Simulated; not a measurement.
Input for the program: R-CCSD(T)/cc-pVDZ on CH5N (SMILES CN), a point of a torsion scan.

Input:
```yaml
crystal:
  periodic: [false, false, false]
  atoms:
    - {symbol: C, position_ang: [-0.57598974, 0.05602481, -0.02655805]}
    - {symbol: N, position_ang: [0.86999541, -0.15582089, -0.07595156]}
    - {symbol: H, position_ang: [-1.11205716, -0.60039820, -0.71380208]}
    - {symbol: H, position_ang: [-0.84756555, 1.08562202, -0.26336461]}
    - {symbol: H, position_ang: [-0.92631009, -0.16000918, 0.98621436]}
    - {symbol: H, position_ang: [1.35487318, 0.68954629, -0.34889091]}
    - {symbol: H, position_ang: [1.11188722, -0.87719257, -0.74330026]}
basis:
  gaussian:
    orbitals: cc-pVDZ
magnetization: {spin_polarized: false}
correlation: {method: ccsd_t, electrons: outside_noble_gas}
scf: {lower_state_search: off}
```

The log:

```
WARN dft: RAYON_NUM_THREADS=1 ignored (pool sized by the plan → 1); use --threads N
Functional definition: HF
these checks for a lower state are left out or cut short: stability, starts, cluster_reference, orbital_swaps, neighbouring_geometries, increment
integrals: 0.02 GiB planned
480 factors; integrals over basis functions are off by at most 1.2e-3 eV
mean field: 0.07 GiB planned
mean field evaluation 1: about -2589.3939 eV, gradient 2.6e1 eV
mean field evaluation 2: about -2589.3936 eV, gradient 2.6e1 eV
mean field evaluation 4: about -2590.9787 eV, gradient 2.3e0 eV
mean field evaluation 8: about -2590.9958 eV, gradient 3.5e-2 eV
mean field -2590.99579526 eV, -95.2173392356 hartree, gradient 2.3e-6 eV, S^2 0.000000; 0 other end points of the search recorded, 0 dependent functions left out
2 core orbitals not correlated
reference -2590.99579526 eV, -95.2173392356 hartree; 7, 7 occupied and 44, 44 virtual orbitals, 480 factors
second order -8.84159594 eV of doubles, -0.00000000 eV of singles
coupled cluster: 0.09 GiB planned
cycle   1  -9.40953735 eV  change   -5.7e-1 eV  update   5.3e-2
cycle   2  -9.65234259 eV  change   -2.4e-1 eV  update   1.6e-2
cycle   3  -9.67621773 eV  change   -2.4e-2 eV  update   4.5e-3
cycle   4  -9.67710878 eV  change   -8.9e-4 eV  update   1.2e-3
cycle   5  -9.67751417 eV  change   -4.1e-4 eV  update   3.5e-4
cycle   6  -9.67751909 eV  change   -4.9e-6 eV  update   1.3e-4
cycle   7  -9.67750040 eV  change    1.9e-5 eV  update   4.8e-5
cycle   8  -9.67749960 eV  change    8.0e-7 eV  update   1.9e-5
cycle   9  -9.67749342 eV  change    6.2e-6 eV  update   5.5e-6
perturbative correction -0.22593206 eV, -0.0083028500 hartree
Total energy: -2600.89922073 eV, -95.5812834092 hartree
Checks for a lower state left out: stability, starts, cluster_reference, orbital_swaps, neighbouring_geometries, increment
```

The run converged.

Cost: roughly 0.9 core-seconds.
